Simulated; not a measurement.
# CsIrS2: from a trial structure to a relaxed crystal

Theory: DFT PBE, scalar-relativistic, plane waves, PAW. Cutoff 420 eV, Γ-centred k mesh, Gaussian smearing, no spin polarisation in the final step.

The start puts CsIrS2 on the MAX phase (211) structure type (P6_3/mmc, No. 194), with Cs in place of Al, Ir in place of C, S in place of Cr, at a guessed volume.

```xyz
8
Lattice="3.6555 0.0000 0.0000 -1.8277 3.1657 0.0000 0.0000 0.0000 16.3601" Properties=species:S:1:pos:R:3 pbc="T T T"
Cs    0.0000    2.1105   12.2700
Cs    1.8277    1.0552    4.0900
Ir    0.0000    0.0000    8.1800
Ir    0.0000    0.0000    0.0000
S     0.0000    2.1105    6.7731
S     1.8277    1.0552   14.9531
S     1.8277    1.0552    9.5870
S     0.0000    2.1105    1.4070
```

Cell and atoms relax at zero pressure; the relaxation can't lower the symmetry of the start. After a coarse first stage the cell is made exact in the group found at 0.06 Å.

The zero of energy is the elements' standard structures at the same level; no fitted shifts are applied.

Problem. What does it relax into?

Solution. It keeps P6_3/mmc (No. 194). The result has the site pattern of a MAX phase (211) structure. Conventional cell: a = 3.796 Å, c = 14.518 Å. Cs is coordinated by 6 S at 3.37 Å and 6 Cs at 3.80 Å (next Ir at 4.24 Å); around Ir lie 6 S at 2.44 Å; S is coordinated by 3 Ir at 2.44 Å.

```cif
data_structure
_symmetry_space_group_name_H-M 'P6_3/mmc'
_symmetry_Int_Tables_number 194
_cell_length_a 3.7963
_cell_length_b 3.7963
_cell_length_c 14.5177
_cell_angle_alpha 90.000
_cell_angle_beta 90.000
_cell_angle_gamma 120.000
_cell_volume 181.20
loop_
_atom_site_label
_atom_site_type_symbol
_atom_site_symmetry_multiplicity
_atom_site_Wyckoff_symbol
_atom_site_fract_x
_atom_site_fract_y
_atom_site_fract_z
_atom_site_occupancy
Cs1 Cs 2 d 0.33333 0.66667 0.75000 1
Ir1 Ir 2 a 0.00000 0.00000 0.50000 1
S1 S 4 f 0.33333 0.66667 0.42662 1
```

Problem. What are its volume, energy, density and gap?

Solution. The volume per atom is 22.65 Å³, the density is 7.13 g/cm³ and the energy over the elements is -0.643 eV/atom. The gap on the 12×12×2 mesh is 1.18 eV.

The final run used a 12×12×2 mesh on its 8-atom cell and 0.02 eV smearing. Spin–orbit coupling is left out. Symmetry constrained the relaxation, so the result can be a saddle point.

Cost: 4 runs of about 3.9 core-minutes in all, on Arm Neoverse N1 (shared hosts).